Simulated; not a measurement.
Which is lower?

Two relaxed structures of C$_{2}$H$_{2}$OS, closed shell (PBE0-D4/def2-TZVP; forces vanish, vibrations not checked).

A:

| atom | x (Å) | y (Å) | z (Å) |
| --- | --- | --- | --- |
| C1 | 0.1581 | 0.2755 | 0.2656 |
| C2 | -0.4035 | -0.8065 | -0.1278 |
| O3 | -0.7850 | -2.0470 | 0.0758 |
| S4 | -0.5305 | 0.3164 | -1.4899 |
| H5 | 0.6727 | 0.9307 | 0.9391 |
| H6 | -0.5290 | -2.3183 | 0.9668 |

B:

C1  (-0.140, -0.779, 0.327)
C2  (-0.632, -0.642, -0.860)
O3  (0.298, 0.573, 0.926)
S4  (-1.249, -0.724, -2.308)
H5  (0.958, 0.348, 1.595)
H6  (0.706, 1.152, 0.259)
(Å)

Program: an electronic-structure code. Basis: def2-TZVPP. Cores are frozen in the correlated methods. B3LYP uses VWN-RPA correlation.

Task: Which structure is lower at CCSD(T), and by how much? (To be estimated.)

Result: By the calculation: A, by 181.5 kJ/mol (electronic energy, against the other). By their contacts, A is C₂H₂OS (OC1=CS1) and B is C₂H₂OS ([OH2][C][C][S]).

All methods give the same order:

| method | E(B) − E(A) (kJ/mol) |
| --- | --- |
| PBE-D4 | 179.0 |
| r2SCAN-D4 | 176.7 |
| PBE0-D4 | 198.9 |
| B3LYP-D4 | 176.0 |
| wB97M-V | 194.2 |
| HF | 199.1 |
| MP2 | 199.0 |
| CCSD | 190.0 |
| CCSD(T) | 181.5 |

T1 diagnostic: at most 0.024. The restricted Hartree–Fock reference is unstable towards an unrestricted one at one or more of these structures.

Labels in which every atom is bracketed show which atoms are joined, not bond orders.

For scale, one of the runs: CCSD(T)/def2-TZVPP, 163 basis functions, launched by `dft run in.yaml --threads 2 --pin off --events-out ev --progress --plain --max-ram 4352MiB`. The run took 33 s on 2 CPU threads of an Arm Neoverse V2 (shared host), with 1.3 GiB of host memory at its peak.
